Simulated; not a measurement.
We consider 1T (CdI2-type) PtS2, described by PBEsol-D3(BJ) (PAW).

Settings: plane-wave cutoff 520 eV, 12×12×8 k mesh (along the axes of the cell as run), Fermi–Dirac smearing 0.01 eV, scalar-relativistic PAW data made under PBE.

Energies at three volumes about the minimum:

| V (Å³/atom) | E − E_lowest (meV/atom) |
|---|---|
| 15.722 | 1.66 |
| 16.043 | 0.00 |
| 16.364 | 1.38 |

Q: Fit a parabola by hand: where is the minimum, and what is the bulk modulus?

A: Slopes: (0.00 − 1.66)/(16.043 − 15.722) = -5.171 and (1.38 − 0.00)/(16.364 − 16.043) = 4.299 meV/Å³. Curvature E″ = 2 × (4.299 − (-5.171))/(16.364 − 15.722) = 29.502 meV/Å⁶. From the middle of the first interval, the slope vanishes at V0 = 15.8825 − (-5.171)/29.502 = 16.058 Å³/atom. B = V0 E″ = 16.058 × 29.502 meV/Å³ × 0.1602 GPa per meV/Å³ = 75.9 GPa. The full Birch–Murnaghan fit to all volumes gives V0 = 16.043 Å³/atom and B0 = 74.5 GPa.

Shape and atoms are relaxed at each volume.

Note: the gap of the solid is closed in this run; this level leaves the solid without a gap, although one is measured; the bulk modulus comes from volumes at which shape and atoms were relaxed.
